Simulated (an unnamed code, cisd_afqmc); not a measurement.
Species: C$_{3}$H$_{6}$, charge 0, singlet. C3H6 (prop-1-ene, SMILES C(=C)C).
B3LYP-D3(BJ)/def2-TZVP minimum from the unnamed code:
```xyz
9

C      1.2882     0.1370     0.0119
C      0.0047     0.4726     0.0011
H      1.6023    -0.9010     0.0124
H      2.0710     0.8846     0.0207
H     -0.2612     1.5267     0.0011
C     -1.1384    -0.4921    -0.0114
H     -0.7888    -1.5254    -0.0106
H     -1.7831    -0.3471     0.8604
H     -1.7673    -0.3432    -0.8940
```
Charge 0, spin multiplicity 1.

Atomisation energy term by term, kcal/mol (programs: unnamed code, cisd_afqmc). UHF or UKS for unpaired electrons; spin-orbit terms are left out. Cores are frozen in correlated methods. Rows without X2C or -DK are non-relativistic. The Monte Carlo rows (phaseless AFQMC, CISD trial, step 0.005/hartree) carry one-sigma bars that omit the constraint's bias. Outlying blocks are dropped, and bars are widened where a walk drifts. Over all cases where full CI ran beside it in this data, AFQMC minus full CI had a median of +0.1 mEh and passed +0.4 mEh in a tenth of the cases. CBS(X,Y): correlation extrapolated as X^-3, Hartree-Fock from the larger set. A bracket is a step between two methods taken in the basis named. 'core' is core correlation in cc-pwCVTZ, 'X2C' scalar relativity in cc-pVTZ-DK, both at CCSD(T). For partners of very few electrons the exact lower level stands in for a higher one.

| term | basis | kcal/mol |
|---|---|---|
| Hartree-Fock | cc-pVQZ | 655.49 |
| CCSD correlation | CBS(cc-pVTZ,cc-pVQZ) | 191.94 |
| (T) | CBS(cc-pVTZ,cc-pVQZ) | 11.35 |
| CCSDT(Q) - CCSD(T) | cc-pVDZ | 0.45 |
| core correlation | cc-pwCVTZ | 3.44 |
| scalar relativity | X2C, cc-pVTZ-DK | -0.52 |
| minus zero-point energy | B3LYP-D3(BJ)/def2-TZVP, harmonic | -49.87 |
| sum: D0 |  | 812.3 |

The step beyond CCSD(T) by other levels: AFQMC/CISD in cc-pVDZ 0.11 ± 0.31 kcal/mol.
